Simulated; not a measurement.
Program: an electronic-structure code.

Input file:

```yaml
crystal:
  periodic: [false, false, false]
  atoms:
    - { symbol: "N", position_ang: [0.162006, 1.360712, 0.458066] }
    - { symbol: P, position_ang: [-0.059056, -0.338678, 0.610232] }
    - { symbol: O, position_ang: [1.34168, -0.848672, -0.186615] }
    - { symbol: S, position_ang: [-1.439878, -0.672497, -1.037767] }
    - { symbol: H, position_ang: [0.261832, 1.699288, -0.503227] }
    - { symbol: H, position_ang: [-0.565689, 1.894244, 0.935892] }
    - { symbol: H, position_ang: [1.964244, -1.143606, 0.498864] }
    - { symbol: H, position_ang: [-1.57304, -2.00789, -0.831143] }
magnetization:
  spin_polarized: true
basis:
  gaussian: { orbitals: cc-pVDZ }
hamiltonian:
  xc: r2scan
  dispersion: d4
neb:
  order_check: false
  images: 1
  f_tol: 0.03
  max_iterations: 8
  climbing: true
  final_atoms:
    - { symbol: "N", position_ang: [0.05855339, 1.00614535, 0.53366029] }
    - { symbol: P, position_ang: [-0.29517054, -0.47045297, -0.28099636] }
    - { symbol: O, position_ang: [1.21024083, -1.14561003, -0.35324071] }
    - { symbol: S, position_ang: [-1.20825165, -0.49349043, -1.9847714] }
    - { symbol: H, position_ang: [0.38567552, 1.69435833, -0.15343109] }
    - { symbol: H, position_ang: [-0.80169992, 1.39093972, 0.93600312] }
    - { symbol: H, position_ang: [1.69210754, -0.89208857, 0.45457167] }
    - { symbol: H, position_ang: [-0.94935617, -1.1469004, 0.79250649] }
  initial_path: idpp
  optimiser: quickmin
```

Launched with:

```bash
$ dft run input.yaml --threads 2 --pin off --max-ram 3072MiB --backend cpu --events-out ev --progress --plain --runs-dir out
```

Question: Does this input run?

Answer: The input was rejected before any iteration.

```
Error: YAML parse error: error: line 35 column 14: unknown variant `quickmin`, expected one of quadratic_models, fire, lbfgs
  --> <input>:35:14
   |
33 |     - { symbol: H, position_ang: [-0.94935617, -1.1469004, 0.79250649] }
34 |   initial_path: idpp
35 |   optimiser: quickmin
   |              ^ unknown variant `quickmin`, expected one of quadratic_models, fire, lbfgs
```

Time and hardware: the r2SCAN-D4/cc-pVDZ path search behind this (8 atoms in its input) lasted 0.02 s of wall time on 2 threads of Intel Xeon 6975P-C (Granite Rapids). The host was shared, so the time is rough. The program was a development build.
